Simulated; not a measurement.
Program: an electronic-structure code.

The input (input.yaml):

```yaml
crystal:
  periodic: [false, false, false]
  atoms:
    - { symbol: H, position_ang: [0.1851, -0.27, -0.0063] }
    - { symbol: C, position_ang: [-0.5538, 0.5688, -0.8356] }
    - { symbol: "N", position_ang: [0.8535, -0.9827, 0.9113] }
    - { symbol: H, position_ang: [-0.115, 1.5451, -0.7166] }
    - { symbol: H, position_ang: [-1.5674, 0.5004, -0.4786] }
    - { symbol: H, position_ang: [-0.4062, 0.1406, -1.8116] }
    - { symbol: H, position_ang: [1.4649, -0.2925, 1.3393] }
    - { symbol: H, position_ang: [0.1389, -1.2097, 1.5981] }
magnetization:
  spin_polarized: true
  initial_magnetization: 1
basis:
  gaussian: { orbitals: def2-SVP }
hamiltonian:
  xc: lda
md:
  timestep: 0.5
  n_steps: 25
  ensemble: nvt_langevin
  temperature: 1000.0
  initial_velocities: maxwell_boltzmann
  seed: 758949
  temperature_schedule: [{ n_steps: 500, end_temperature: 100.0 }]
```

Launched with:

```bash
$ dft run input.yaml --threads 1 --pin off --max-ram 2048MiB --backend cpu --events-out ev --progress --plain --runs-dir out
```

Question: What happens when this is run?

Answer: The input was rejected before any iteration.

```
Error: invalid value for `md.temperature_schedule`: takes 500 steps (the sum of its n_steps), more than the run's md.n_steps: 25 — raise that, or shorten the schedule
```

Cost: the LDA/def2-SVP dynamics run behind this (8 atoms in its input) lasted 0.03 s of wall time on one thread of Arm Neoverse N1. The host was shared, and the program was a development build.
